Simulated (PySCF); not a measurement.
All of these have the formula C5H7N. Computed with PySCF 2.14.0, density-fitted response routines, TDDFT B3LYP/def2-SVPD, vertical, gas phase, core orbitals frozen in the response. Geometries: PBE0-D3(BJ)/def2-SVP; one conformer of each isolated species. Triplets are in the Tamm–Dancoff approximation.

Problem. Rank by computed lowest triplet energy, highest first.
A. `C/C=C\CC#N`
B. `C=CC(=N)C=C`
C. `C=N[C@]12C[C@H]1C2`
D. `C=N[C@H]1CC1=C`

Solution. A (4.39 eV), D (4.19 eV), C (3.77 eV), B (2.91 eV).

```json
{"SMILES": "C/C=C\\CC#N", "T1 (eV)": "4.39", "S1 (eV)": "6.67", "HOMO (eV)": "-7.54", "LUMO (eV)": "-0.44", "first f ≥ 0.01 (nm)": "186", "S1 mainly": "H→L+1 (76%)"}
{"SMILES": "C=N[C@H]1CC1=C", "T1 (eV)": "4.19", "S1 (eV)": "4.97", "HOMO (eV)": "-7.20", "LUMO (eV)": "-0.79", "first f ≥ 0.01 (nm)": "212", "S1 mainly": "H→L (76%)"}
{"SMILES": "C=N[C@]12C[C@H]1C2", "T1 (eV)": "3.77", "S1 (eV)": "4.74", "HOMO (eV)": "-6.54", "LUMO (eV)": "-0.81", "first f ≥ 0.01 (nm)": "262", "S1 mainly": "H-1→L (51%)"}
{"SMILES": "C=CC(=N)C=C", "T1 (eV)": "2.91", "S1 (eV)": "4.01", "HOMO (eV)": "-7.13", "LUMO (eV)": "-2.14", "first f ≥ 0.01 (nm)": "261", "S1 mainly": "H-1→L (92%)"}
```

H and L stand for HOMO and LUMO.

- `C/C=C\CC#N`: Löwdin shares by element: HOMO carbon 84% or more (atoms not listed hold the other 16%); LUMO carbon 71% or more (atoms not listed hold the other 29%).
- `C=N[C@H]1CC1=C`: Löwdin shares by element: HOMO nitrogen 42%, carbon 31% or more (atoms not listed hold the other 28%); LUMO carbon 46% or more, nitrogen 29% (atoms not listed hold the other 25%).
- `C=N[C@]12C[C@H]1C2`: Löwdin shares by element: HOMO carbon 55% or more, nitrogen 17% (atoms not listed hold the other 28%); LUMO carbon 44% or more, nitrogen 33%, hydrogen 7% or more (atoms not listed hold the other 16%).
- `C=CC(=N)C=C`: Löwdin shares by element: HOMO carbon 48% or more, nitrogen 29% (atoms not listed hold the other 23%); LUMO carbon 47% or more, nitrogen 20% (atoms not listed hold the other 33%).

Time and hardware: 4 timed runs behind this (TDDFT B3LYP/def2-SVPD; inputs of 13 atoms) needed 48 s to 2.4 min of wall time each, on one thread of Arm Neoverse V2 or Intel Xeon Platinum 8375C (where recorded). Some hosts were shared, so the times are rough.
